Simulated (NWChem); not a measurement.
**Na2H2 ((NaH)2 ring) at PKZB/pcseg-2 (density fitting with weigend coulomb fitting)**

What is the vertical electron affinity of Na2H2 ((NaH)2 ring) at PKZB/pcseg-2 (density fitting with weigend coulomb fitting)? 

Program for the calculation: NWChem 7.3.0.

### 1 The molecule

The species is Na2H2 (4 atoms), meant as a singlet with charge 0. Geometry: a GFN2-xTB relaxation, a rough one for these elements and not checked as a minimum.

Bond lengths: Na1–H2 1.904 Å, H2–Na3 1.920 Å, Na1–H4 1.908 Å, Na3–H4 1.900 Å. Angles: Na1–H2–Na3 88.8°, Na1–H4–Na3 89.3°, H2–Na1–H4 91.1°, H2–Na3–H4 90.8°.

### 2 Energy and one-electron properties at PKZB/pcseg-2 (density fitting with weigend coulomb fitting)

File a.xyz:

```xyz
4
H2Na2
Na     1.038550     0.596610    -0.593610
H     -0.598950     1.214560     0.157280
Na    -1.036820    -0.602620     0.597030
H      0.597210    -1.208550    -0.160710
```

File a.nw:

```
start a
title "H2Na2"
memory 2200 mb

geometry units angstroms noautoz
   load format xyz a.xyz
end

basis spherical
   * library pcseg-2
end

basis "cd basis" spherical
   * library "weigend coulomb fitting"
end

dft
   xc xpkzb99 cpkzb99
   grid coarse
   convergence energy 1e-07
   direct
end

property
   electrondensity
   dipole
   quadrupole
   moldenfile
   molden_norm janpa
end

task dft property
```

Launch:

```bash
$ nwchem a.nw > a.out
```

Standard output:

```text
[...]
          Wavefunction type:  closed shell.
          No. of atoms     :     4
          No. of electrons :    24
[...]
          Charge           :     0
          Spin multiplicity:     1
[...]
          AO basis - number of functions:    66
[...]
              XC Information
              --------------
                  PKZB metaGGA Exchange Functional  1.000
             PKZB99 metaGGA Correlation Functional  1.000
[...]
 d= 0,ls=0.0,diis     1   -325.2413054757 -3.62D+02  7.02D-03  2.16D-01     0.7
[...]
 d= 0,ls=0.0,diis     7   -325.2574395149 -3.62D-10  2.17D-07  7.70D-11     3.3
         Total DFT energy =     -325.257439514902
      One electron energy =     -530.479139901401
           Coulomb energy =      198.081863202698
    Exchange-Corr. energy =      -29.180614531951
 Nuclear repulsion energy =       36.320451715752
[...]
   Dipole moment        0.0444125828 Debye(s)
             DMX       -0.0359912021 DMXEFC        0.0000000000
             DMY        0.0173296341 DMYEFC        0.0000000000
             DMZ        0.0194111996 DMZEFC        0.0000000000
   -EFC- dipole         0.0000000000 DEBYE(S)
   Total dipole         0.0444125828 DEBYE(S)
[...]
```

It took 4.2 s on 1 thread of Intel Xeon 6975P-C (Granite Rapids), shared host; peak memory 0.12 GiB.

### 3 The doublet anion, same level

File calc.nw:

```
start calc
memory stack 880 mb heap 220 mb global 1100 mb
charge -1

geometry noautosym nocenter
  zmatrix
    Na
    H 1 1.904496
    Na 2 1.920222 1 88.81375
    H 3 1.900362 2 90.82238 1 -0.19142
  end
end

basis spherical
  * library pcseg-2
end

basis "cd basis" spherical
  * library "weigend coulomb fitting"
end

dft
  xc xpkzb99 cpkzb99
  mult 2
  grid coarse
  convergence energy 1e-07
  direct
  iterations 150
end

property
  electrondensity
  dipole
  quadrupole
  moldenfile
  molden_norm janpa
end

task dft property
```

Launch:

```bash
$ nwchem calc.nw > calc.out
```

Standard output:

```text
[...]
          Wavefunction type:  spin polarized.
          No. of atoms     :     4
          No. of electrons :    25
[...]
          Charge           :    -1
          Spin multiplicity:     2
[...]
          AO basis - number of functions:    66
[...]
              XC Information
              --------------
                  PKZB metaGGA Exchange Functional  1.000
             PKZB99 metaGGA Correlation Functional  1.000
[...]
 d= 0,ls=0.0,diis     1   -325.1961885451 -3.62D+02  1.89D-01  1.37D-01     0.9
[...]
 d= 0,ls=0.5,diis    24   -325.2524576751 -6.40D-09  9.31D-06  4.65D-09    17.2
[...]
         Total DFT energy =     -325.252457679907
      One electron energy =     -533.904772449254
           Coulomb energy =      201.596208026372
    Exchange-Corr. energy =      -29.264344309007
 Nuclear repulsion energy =       36.320451051982
[...]
      <S2> =      0.7508 (Exact =     0.7500)
[...]
   Dipole moment        0.0294636994 Debye(s)
             DMX        0.0021895323 DMXEFC        0.0000000000
             DMY        0.0037882193 DMYEFC        0.0000000000
             DMZ       -0.0291370027 DMZEFC        0.0000000000
   -EFC- dipole         0.0000000000 DEBYE(S)
   Total dipole         0.0294636994 DEBYE(S)
[...]
```

It took 19 s on 1 thread of Intel Xeon 6975P-C (Granite Rapids), shared host; peak memory 0.21 GiB.

### 4 What came out

At PKZB/pcseg-2 (density fitting with weigend coulomb fitting):

| quantity | value |
| --- | --- |
| singlet Na2H2: total energy | -325.25744 Eh |
| singlet Na2H2: dipole moment | 0.04 D |
| singlet Na2H2: HOMO energy | -3.75 eV |
| singlet Na2H2: LUMO energy | -0.98 eV |
| singlet Na2H2: HOMO–LUMO gap | 2.77 eV |
| doublet anion: total energy | -325.25246 Eh |
| doublet anion: HOMO energy (highest over α and β) | 1.51 eV |
| doublet anion: LUMO energy (lowest over α and β) | 1.79 eV |
| doublet anion: ⟨S²⟩ | 0.751 |
| vertical electron affinity (to the doublet anion) | -0.136 eV |

What this shows: The anion lies 0.14 eV (13.1 kJ/mol) above the neutral: the electron isn't bound at this level, and such a value depends on the basis. Without diffuse functions anions come out too high. The HOMO (doublet anion) lies at positive energy, 1.51 eV, as semi-local functionals often give for anions; only total energies tell whether the electron is bound.
